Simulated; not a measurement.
Stretching the P1–H2 bond in PH3 (SMILES P) (multiplicity 1 held, fragments rigid). Energies count from the point at 1.419 Å.
Geometry at that point (charge 0, multiplicity 1):
```xyz
4

P     -0.0010     0.0001     0.1282
H     -0.4809     1.0879    -0.6459
H      1.1907    -0.1237    -0.6315
H     -0.6944    -0.9657    -0.6460
```

Restricted levels (R-, RO-) in cc, def2 and unpolarised 6-31G sets keep to the state of the molecule at rest. Unrestricted levels (U-) break spin symmetry where that is lower. Levels need not reach the same state.

Frozen-core correlation.

Codes used: the program. Values without a source in brackets are computed.

What energy at R = 4.540 Å does R-MP2/cc-pV(T+d)Z give?

485 kJ/mol

What is the computed energy at R = 4.540 Å (U-CCSD(T)/cc-pV(T+d)Z)?

359 kJ/mol

Estimate the energy at R = 4.540 Å that U-HF/cc-pV(T+d)Z returns for this input.

266 kJ/mol

Doubts at one or more of the structures used: a spin-contaminated determinant (U-HF/cc-pV(T+d)Z, U-CCSD(T)/cc-pV(T+d)Z); a restricted determinant that unrestricted orbitals would lower (R-MP2/cc-pV(T+d)Z).
